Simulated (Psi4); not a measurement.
# C3H7 (methylethyl) at U-wB97X-V/6-311+G(d,p)

What is the energy change on altering one bond length of C3H7 (methylethyl) at U-wB97X-V/6-311+G**? 

The results are computed with Psi4 1.11.

## Step 1: Starting point

The species is C3H7 (10 atoms), meant as a doublet with charge 0. As SMILES, `C[CH]C`. Geometry: relaxed at PBE0-D4/def2-TZVP.

Bond lengths: C1–C2 1.481 Å, C2–C3 1.481 Å, C1–H4 1.096 Å, C1–H5 1.092 Å, C1–H6 1.102 Å, C2–H7 1.084 Å, C3–H8 1.096 Å, C3–H9 1.092 Å, C3–H10 1.102 Å. Some angles: C1–C2–C3 120.7°, C1–C2–H7 119.0°, C3–C2–H7 119.0°, C2–C1–H4 111.4°, C2–C1–H5 112.2°, C2–C1–H6 111.9°, C2–C3–H8 111.4°, C2–C3–H9 112.2°, C2–C3–H10 111.9°, H4–C1–H5 108.1°.

## Step 2: A single-point energy at U-wB97X-V/6-311+G(d,p)

File calc.py:

```python
import psi4

psi4.set_memory(1600000000)
psi4.set_num_threads(1)
psi4.set_output_file('run.log', False)

geom = psi4.geometry("""
0 2
C     -0.670800     0.774700    -0.789100
C      0.422000    -0.150000    -0.409900
C      0.462500    -0.759500     0.939200
H     -1.652400     0.364700    -0.523700
H     -0.672300     0.993600    -1.858600
H     -0.593400     1.739600    -0.262500
H      1.301400    -0.211400    -1.041000
H     -0.510700    -1.180900     1.217600
H      1.208800    -1.552900     1.010400
H      0.704900    -0.018000     1.717600
symmetry c1
no_reorient
no_com
""")

psi4.set_options({
    'basis': '6-311+G**',
    'reference': 'uks',
    'puream': True,
    'e_convergence': 1e-09,
    'd_convergence': 1e-08,
    'scf_type': 'pk',
    'dft_radial_points': 99,
    'dft_spherical_points': 590,
    'maxiter': 200,
})

e, wfn = psi4.energy('wb97x-v', return_wfn=True)
print(f'total energy {e:.8f} hartree = {e * 27.211386:.5f} eV')
```

Started as:

```
$ python calc.py
```

run.log, shortened:

```text
[...]
  Running in c1 symmetry.
[...]
  Nuclear repulsion =   75.722075135983431
[...]
  Multiplicity = 2
[...]
  Nalpha       = 13
  Nbeta        = 12
[...]
    Number of basis functions: 108
[...]
   @UKS iter   1:  -118.23732605611121   -4.69509e-01   6.04663e-03 DIIS/ADIIS
[...]
   @UKS iter  12:  -118.46799470886812   -3.19744e-12   4.04158e-09 DIIS
[...]
   @S^2 Observed:                7.538985713E-01
[...]
    Orbital Energies [Eh]
    ---------------------
    Alpha Occupied:
       1A    -10.267706     2A    -10.257459     3A    -10.257443
       4A     -0.919160     5A     -0.821275     6A     -0.693331
       7A     -0.567299     8A     -0.543736     9A     -0.518636
      10A     -0.492403    11A     -0.458963    12A     -0.451591
      13A     -0.278883
    Alpha Virtual:
      14A      0.067169    15A      0.084489    16A      0.088869
      17A      0.100154    18A      0.118349    19A      0.125612
      20A      0.131394    21A      0.146146    22A      0.157963
      23A      0.174295    24A      0.185760    25A      0.190657
[...]
  @UKS Final Energy:  -118.46799470886812
   => Energetics <=
    Nuclear Repulsion Energy =             75.7220751359834310
    One-Electron Energy =                -307.3719981099727079
    Two-Electron Energy =                 125.7952401098354613
    DFT Exchange-Correlation Energy =     -12.7120118894556420
    Empirical Dispersion Energy =           0.0000000000000000
    VV10 Nonlocal Energy =                  0.0987000447413324
    Total Energy =                       -118.4679947088681189
[...]
 Multipole Moments:
 ------------------------------------------------------------------------------------
     Multipole            Electronic (a.u.)      Nuclear  (a.u.)        Total (a.u.)
 ------------------------------------------------------------------------------------
 L = 1.  Multiply by 2.5417464519 to convert [e a0] to [Debye]
 Dipole X            :         -2.0231555            2.0191724           -0.0039831
 Dipole Y            :          1.3486680           -1.2738644            0.0748036
 Dipole Z            :          2.5237800           -2.4547542            0.0690257
 Magnitude           :                                                    0.1018626
[...]
```

Standard output:

```text
total energy -118.46799471 hartree = -3223.67833 eV
```

Wall time 3.1 min (1 thread of Intel Xeon Platinum 8488C (Sapphire Rapids), shared host); peak memory 0.76 GiB.

## Step 3: The distorted shape, same level

File c3h7.xyz:

```xyz
10
C3H7
C     -1.267827     1.409406    -0.846059
C     -0.175027     0.484706    -0.466859
C     -0.134527    -0.124794     0.882241
H     -2.249427     0.999406    -0.580659
H     -1.269327     1.628306    -1.915559
H     -1.190427     2.374306    -0.319459
H      0.704373     0.423306    -1.097959
H     -1.107727    -0.546194     1.160641
H      1.208800    -1.552900     1.010400
H      0.107873     0.616706     1.660641
```

File run.py:

```python
import numpy as np
from ase.calculators.psi4 import Psi4
from ase.io import read

atoms = read('c3h7.xyz')
calc = Psi4(atoms=atoms, method='wb97x-v', basis='6-311+G**', memory='1600MB', num_threads=1, charge=0, multiplicity=2, label='calc', reference='uks')
calc.psi4.set_options({'puream': True, 'e_convergence': 1e-09, 'd_convergence': 1e-08, 'scf_type': 'pk', 'dft_radial_points': 99, 'dft_spherical_points': 590, 'maxiter': 200})
atoms.calc = calc

print(f'energy: {atoms.get_potential_energy():.6f} eV')
```

Started as:

```
$ python run.py
```

calc.dat, shortened:

```text
[...]
  Running in c1 symmetry.
[...]
  Nuclear repulsion =   73.606337203305316
[...]
  Multiplicity = 2
[...]
  Nalpha       = 13
  Nbeta        = 12
[...]
    Number of basis functions: 108
[...]
   @UKS iter   1:  -118.01039543659685   -5.25971e-01   6.59309e-03 DIIS/ADIIS
[...]
   @UKS iter  18:  -118.33863151036365   -1.63823e-10   9.31305e-09 DIIS
[...]
   @S^2 Observed:                8.246836100E-01
[...]
    Orbital Energies [Eh]
    ---------------------
    Alpha Occupied:
       1A    -10.317056     2A    -10.284017     3A    -10.271630
       4A     -0.928446     5A     -0.816978     6A     -0.698434
       7A     -0.565970     8A     -0.548932     9A     -0.520376
      10A     -0.504557    11A     -0.466652    12A     -0.383985
      13A     -0.290140
    Alpha Virtual:
      14A      0.019893    15A      0.072587    16A      0.085271
      17A      0.095791    18A      0.097875    19A      0.118175
      20A      0.128188    21A      0.141109    22A      0.144029
      23A      0.160874    24A      0.169763    25A      0.190938
[...]
  @UKS Final Energy:  -118.33863151036365
   => Energetics <=
    Nuclear Repulsion Energy =             73.6063372033053156
    One-Electron Energy =                -302.8249310952798510
    Two-Electron Energy =                 123.3615008632222043
    DFT Exchange-Correlation Energy =     -12.5801857681417548
    Empirical Dispersion Energy =           0.0000000000000000
    VV10 Nonlocal Energy =                  0.0986472865304346
    Total Energy =                       -118.3386315103636548
[...]
 Multipole Moments:
 ------------------------------------------------------------------------------------
     Multipole            Electronic (a.u.)      Nuclear  (a.u.)        Total (a.u.)
 ------------------------------------------------------------------------------------
 L = 1.  Multiply by 2.5417464519 to convert [e a0] to [Debye]
 Dipole X            :         -0.2602551           -0.0903840           -0.3506391
 Dipole Y            :          0.6353467           -0.1453845            0.4899622
 Dipole Z            :         -0.8226801            0.7234703           -0.0992098
 Magnitude           :                                                    0.6106171
[...]
```

The script printed:

```text
energy: -3220.158184 eV
```

Run time: 6.3 min. Hardware: 1 thread of Intel Xeon Platinum 8488C (Sapphire Rapids), shared host; peak memory 0.76 GiB.

## Step 4: Results

At U-wB97X-V/6-311+G**:

```
                                                         quantity          value
                                        first shape: total energy  -118.46799 Eh
                                       first shape: dipole moment         0.26 D
                  first shape: HOMO energy (highest over α and β)       -7.59 eV
                   first shape: LUMO energy (lowest over α and β)        1.12 eV
                                                first shape: ⟨S²⟩          0.754
                                    distorted shape: total energy  -118.33863 Eh
                                   distorted shape: dipole moment         1.55 D
              distorted shape: HOMO energy (highest over α and β)       -7.90 eV
               distorted shape: LUMO energy (lowest over α and β)        0.33 eV
                                            distorted shape: ⟨S²⟩          0.825
energy change with the C3–H9 bond stretched from 1.092 to 1.965 Å       3.520 eV
```

In words: With the C3–H9 bond stretched from 1.092 to 1.965 Å the energy rises by 3.52 eV (81 kcal/mol). The first shape isn't relaxed at this level, so the change isn't measured from a minimum.
